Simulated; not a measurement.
Abstraction of Cl: C2H3ClO + C2H2F → C2H3O + C2H2ClF

Species: C2H3ClO (acetyl chloride) `CC(=O)Cl`, singlet; C2H2F `C=[C]F`, doublet; C2H3O (acetyl radical) `C[C]=O`, doublet; C2H2ClF (fluorochloroethylene) `C=C(F)Cl`, singlet. A radical takes Cl: the energy is the difference in strength between two C–Cl bonds in different surroundings.

Shapes, held fixed at every level: PBE0-D4/def2-TZVP. Programs: an electronic-structure code. The zero-point and thermal change to 298 K, harmonic and unscaled (PBE0-D4/def2-TZVP), is +0.3 kJ/mol.

```tsv
level	kind	ΔH(298 K) (kJ/mol)	core time (sum over the molecules)
HF/def2-TZVPP	Hartree–Fock	-25.0	–
PBE-D4/def2-TZVPP	GGA	-37.7	16 s
r2SCAN-D4/def2-TZVPP	meta-GGA	-31.7	28 s
B3LYP-D4/def2-TZVPP	global hybrid	-42.7	25 s
PBE0-D4/def2-TZVPP	global hybrid	-40.9	18 s
wB97M-V/def2-TZVPP	range-separated hybrid	-49.6	63 s
B2PLYP/def2-TZVPP	double hybrid	-46.7	33 s
```

B2PLYP/def2-TZVPP gives ΔH(298 K) = -46.7 kJ/mol; the levels span -49.6 to -25.0. The median of the levels is -40.9. No measured value is set beside it here. Spin contamination: C2H2F (⟨S²⟩ up to 0.93). Open shells run unrestricted. Core time is wall time times threads, on shared x86 and Arm servers, and rough.

Run times: 32 timed runs behind this (inputs of 5 to 7 atoms) needed 1.2 to 73 s of wall time each (median 3.2 s), on 2 to 4 threads of Arm Neoverse V1 (where recorded). Some hosts were shared, and the program was a development build.
